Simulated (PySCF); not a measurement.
# Ionisation of 1,1-dimethylallene

Molecule: 1,1-dimethylallene, `C=C=C(C)C` (C5H8). Optimised structure (Å), atoms numbered from 1:
```
C     2.3620    0.3710    0.3306
C     1.0812    0.1698    0.1501
C    -0.2047   -0.0321   -0.0314
C    -1.0739    0.9872   -0.7176
C    -0.8788   -1.2937    0.4367
H     2.7423    0.8608    1.2343
H     3.1012    0.0571   -0.4153
H    -0.5030    1.8742   -1.0215
H    -1.8908    1.3098   -0.0502
H    -1.5458    0.5517   -1.6145
H    -1.6868   -1.0585    1.1497
H    -0.1728   -1.9779    0.9253
H    -1.3444   -1.8213   -0.4128
```

These are calculated values, ωB97X-D3(BJ)/ma-def2-TZVP in PySCF (grid level 2) at geometries from PBE0-D3(BJ)/def2-SVP. The prefix ma- adds one diffuse s and one diffuse p function on all atoms but H. Thermal corrections: PBE0-D3(BJ)/def2-SVP frequencies, unscaled, ideal gas at 298.15 K and 1 bar, quasi-RRHO entropy.

Frontier levels of the parent: HOMO -9.22 eV, LUMO 1.21 eV.

Oxidation to the radical cation:
| Quantity | Value |
| --- | --- |
| Vertical ionisation energy (electronic) | 8.99 eV |
| Adiabatic ionisation energy (with zero-point energy) | 8.61 eV |
| Adiabatic, electronic part | 8.69 eV |
| Vertical gap at the product's structure | 8.11 eV |
| Inner reorganisation energy (four-point) | 875 meV |
| Relaxation of product / of parent | 298 / 577 meV |
| ⟨S²⟩ of the product | 0.758 |
| Largest spin populations | C2 0.38, C3 0.31, C1 0.14 |
| Largest changes of atomic charge | C3 0.21, C2 0.17, C1 0.15, H (on C1) 0.09 |
| Distances that move most (Å) | C2–C3 1.314 → 1.359; C3–C5 1.505 → 1.484; C3–C4 1.505 → 1.484; C1–C2 1.309 → 1.301 |
| Potential in water | 6.27 V absolute, 1.75 V against Fc+/Fc computed at 4.52 V (solvation -9 → -232 kJ/mol) |

Solvents are IEF-PCM continua (electrostatics only, gas-phase structures); absolute potentials refer to an electron at rest in vacuum. Fc+/Fc in water, 4.52 V, is ωB97X-D3(BJ)/ma-def2-TZVP on PBE0-D3(BJ)/def2-SVP structures with GFN2-xTB thermal terms. Benchmark calculations put it near 5.0 V in acetonitrile and DMSO, so it is about 0.5 V low, and the value against it can read up to that much too high.

Measured values (NIST Chemistry WebBook, evaluated or the median of agreeing entries): adiabatic ionisation energy 8.95 eV (computed 8.61, difference -0.34).

Run time: the PySCF run behind this (13 atoms in its input) took 12 min (wall time) on one thread of Intel Xeon Platinum 8488C, with a peak memory of 0.82 GiB. The host was shared with other jobs.
